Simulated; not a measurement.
# Molecular dynamics of BH7NP

Input:

```yaml
crystal:
  periodic: [false, false, false]
  atoms:
    - { symbol: B, position_ang: [0.169843, -0.336405, 0.01478] }
    - { symbol: H, position_ang: [-0.138166, -0.792091, 1.087619] }
    - { symbol: "N", position_ang: [1.595132, -0.253774, -0.35447] }
    - { symbol: H, position_ang: [1.694618, -0.741842, -1.252345] }
    - { symbol: H, position_ang: [1.796006, 0.71329, -0.62732] }
    - { symbol: H, position_ang: [-0.723783, -0.030997, -0.746203] }
    - { symbol: P, position_ang: [0.100352, 2.796427, 1.344428] }
    - { symbol: H, position_ang: [1.448325, 2.347455, 1.441756] }
    - { symbol: H, position_ang: [0.107195, 2.778593, -0.079675] }
    - { symbol: H, position_ang: [-0.424824, 1.473445, 1.441031] }
basis:
  gaussian: { orbitals: "6-31G*" }
hamiltonian:
  xc: r2scan
  dispersion: d4
md:
  timestep: 0.5
  n_steps: 200
  ensemble: nve
  temperature: 300.0
  initial_velocities: maxwell_boltzmann
  seed: 4918
```

Command:

```bash
$ dft run input.yaml --threads 1 --pin off --max-ram 2048MiB --backend cpu --events-out ev --progress --plain --runs-dir out
```

It starts at the highest image of a converged band. Of that band: Neighbouring images differ by up to 1.4 eV, so the band resolves the path poorly. A vibrational analysis at the climbing image gives one clearly imaginary mode, 755i cm⁻¹: a first-order saddle point.

Output, in part (step lines, the closing report, with atoms numbered from 0):

```
md step     0: t =     0.00 fs  T =   300.0 K  F+E_penalty+E_count = -11565.11119200 eV  E_kin = 0.310224 eV  conserved = -11564.80096801 eV  (25 SCF iters)
md step     1: t =     0.50 fs  T =   295.7 K  F+E_penalty+E_count = -11565.10674133 eV  E_kin = 0.305806 eV  conserved = -11564.80093516 eV  (28 SCF iters)
md step     2: t =     1.00 fs  T =   283.2 K  F+E_penalty+E_count = -11565.09360584 eV  E_kin = 0.292803 eV  conserved = -11564.80080270 eV  (28 SCF iters)
md step     3: t =     1.50 fs  T =   264.3 K  F+E_penalty+E_count = -11565.07392593 eV  E_kin = 0.273326 eV  conserved = -11564.80060022 eV  (29 SCF iters)
md step     4: t =     2.00 fs  T =   242.3 K  F+E_penalty+E_count = -11565.05092544 eV  E_kin = 0.250547 eV  conserved = -11564.80037855 eV  (29 SCF iters)
md step     5: t =     2.50 fs  T =   220.4 K  F+E_penalty+E_count = -11565.02811755 eV  E_kin = 0.227924 eV  conserved = -11564.80019336 eV  (28 SCF iters)
md step     6: t =     3.00 fs  T =   201.5 K  F+E_penalty+E_count = -11565.00843925 eV  E_kin = 0.208353 eV  conserved = -11564.80008595 eV  (29 SCF iters)
md step     7: t =     3.50 fs  T =   187.2 K  F+E_penalty+E_count = -11564.99361160 eV  E_kin = 0.193543 eV  conserved = -11564.80006905 eV  (29 SCF iters)
[... lines left out ...]
Total energy: -11565.87919839 eV, -425.0382209063 hartree
Atom 0 at     0.292326    -0.791226    -0.004635 Å, force    -1.008808     0.750831    -1.515061 eV/Å
Atom 1 at    -0.056284    -1.994749    -0.050881 Å, force     0.819619     0.921920     0.791005 eV/Å
Atom 2 at     1.526889    -0.337798    -0.528728 Å, force     0.580224    -1.962738     1.118217 eV/Å
Atom 3 at     1.761054     0.576642    -0.934690 Å, force     0.035417    -0.649882     0.861891 eV/Å
Atom 4 at     2.287345    -1.030256    -0.303410 Å, force    -0.502526     1.402869    -1.296966 eV/Å
Atom 5 at    -0.550422     0.084702     0.146465 Å, force     0.074254    -0.505824    -0.012279 eV/Å
Atom 6 at     0.048129     3.005199     1.339994 Å, force     0.365487     0.259085     0.195139 eV/Å
Atom 7 at     0.764233     3.502778     2.509393 Å, force    -0.229608    -0.362442    -0.581407 eV/Å
Atom 8 at     1.210088     2.425707     0.690708 Å, force    -0.437030     0.065757     0.513913 eV/Å
Atom 9 at    -0.417179     1.813066     1.973180 Å, force     0.302973     0.080424    -0.074452 eV/Å
Dipole moment:     0.544723    -0.068292     0.053784 e Å
```

The steps, from the saved trajectory:

| time (fs) | T (K) | potential energy less start (eV) | conserved less start (meV/atom) |
| --- | --- | --- | --- |
| 0 | 300 | 0.000 | 0.00 |
| 3 | 201 | 0.103 | 0.09 |
| 6 | 169 | 0.137 | 0.06 |
| 9 | 176 | 0.129 | 0.07 |
| 12 | 247 | 0.055 | 0.05 |
| 15 | 267 | 0.035 | 0.06 |
| 18 | 286 | 0.015 | 0.07 |
| 21 | 397 | -0.100 | 0.08 |
| 24 | 629 | -0.340 | 0.08 |
| 27 | 1022 | -0.747 | 0.00 |
| 30 | 1302 | -1.037 | -0.07 |
| 33 | 1167 | -0.897 | -0.05 |
| 36 | 780 | -0.496 | 0.04 |
| 39 | 558 | -0.267 | 0.06 |
| 42 | 558 | -0.267 | 0.05 |
| 45 | 696 | -0.410 | 0.03 |
| 48 | 896 | -0.616 | 0.00 |
| 51 | 1040 | -0.766 | -0.05 |
| 54 | 967 | -0.690 | 0.03 |
| 57 | 881 | -0.601 | 0.01 |
| 60 | 754 | -0.470 | -0.02 |
| 63 | 531 | -0.239 | 0.06 |
| 66 | 573 | -0.281 | 0.10 |
| 69 | 1044 | -0.770 | -0.10 |
| 72 | 1187 | -0.918 | -0.08 |
| 75 | 1025 | -0.750 | 0.00 |
| 78 | 944 | -0.665 | 0.01 |
| 81 | 797 | -0.514 | -0.01 |
| 84 | 586 | -0.295 | 0.00 |
| 87 | 550 | -0.257 | 0.14 |
| 90 | 958 | -0.682 | -0.11 |
| 93 | 1091 | -0.819 | -0.05 |
| 96 | 1014 | -0.738 | 0.06 |
| 99 | 1071 | -0.798 | -0.11 |

The run went to its last step. The conserved energy stayed within 0.17 meV per atom of its start (net change -0.069 meV per atom), so the integration is sound. The kinetic energy rose, since the run started high on the potential surface and went downhill. It ends in pieces (BH4N + H3P), so much of that is their flight and rotation, not heat. A run of 0.1 ps of so small a system gives no equilibrium averages. The orbitals stay closed-shell, which can raise the energy where a bond breaks towards radicals; this wasn't checked here.

Between its relaxed ends the band would form B1–P7, H2–H10 and break B1–H2, P7–H10. These pairs go: B1–P7 3.40 → 4.03 Å, H2–H10 2.31 → 4.33 Å, B1–H2 1.21 → 1.25 Å, P7–H10 1.43 → 1.43 Å. In the last frame they stand as before the step (other bonds may differ from the relaxed reactants and products). It ends as BH4N + H3P. Pairs count as bonded within 1.25 times the sum of covalent radii (0.12 Å more for H–H).

Last frame:

```xyz
10
Properties=species:S:1:pos:R:3
B 0.292 -0.791 -0.005
H -0.056 -1.995 -0.051
N 1.527 -0.338 -0.529
H 1.761 0.577 -0.935
H 2.287 -1.030 -0.303
H -0.550 0.085 0.146
P 0.048 3.005 1.340
H 0.764 3.503 2.509
H 1.210 2.426 0.691
H -0.417 1.813 1.973
```

Time of the run: 9.8 min on 1 thread of Arm Neoverse V2 (shared host), peak memory 0.12 GiB.
